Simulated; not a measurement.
Reaction (formal hydrolysis of a C–N bond): `N/C=C(\N)F` + H₂O → `N/C=C(\O)F` + NH₃

Isolated molecules relaxed with PBE0-D4/def2-TZVP; ΔE leaves out vibrations. CCSD(T)/CBS is the MP2 limit (def2-TZVPP, def2-QZVPP) plus CCSD(T) − MP2 in def2-TZVPP, frozen cores. This one scheme is used for every species. Double bonds are as drawn, so ΔE can hold a change between cis and trans. Functionals use def2-TZVPP. One conformer a species, not always the lowest.

| level | ΔE (kJ/mol) |
| --- | --- |
| PBE-D4 | 17.5 |
| CCSD(T)/def2-TZVPP | 18.3 |
| MP2/def2-QZVPP | 23.5 |
| MP2/CBS(def2) | 24.9 |

What does CCSD(T)/CBS give? (An estimate is asked.)

The calculation gave: +21.4 kJ/mol. The listed levels differ from it by -3.9, -3.1, 2.1, 3.5 kJ/mol.

Largest T1 diagnostic among the species: 0.012.

In def2-TZVPP, CCSD(T) changes the Hartree–Fock value by +6.4 kJ/mol (the triples alone add +0.5 kJ/mol) and MP2 changes it by +9.9 kJ/mol.

CCSD(T)/CBS has its own doubt, a few kJ/mol and more with outer-core shells, so smaller differences from it don't rank the levels.

Wall-clock times of runs on species here (3 to 10 atoms): PBE0-D4/def2-TZVPP single point (4 runs), 0.2 to 1.6 s each; CCSD(T)/def2-TZVPP single point (4 runs), 0.3 to 80 s each. They ran on 2 to 4 threads of AMD EPYC 7R13 or Arm Neoverse V2 (where recorded). Some hosts were shared, so the times are rough. The program was a development build.
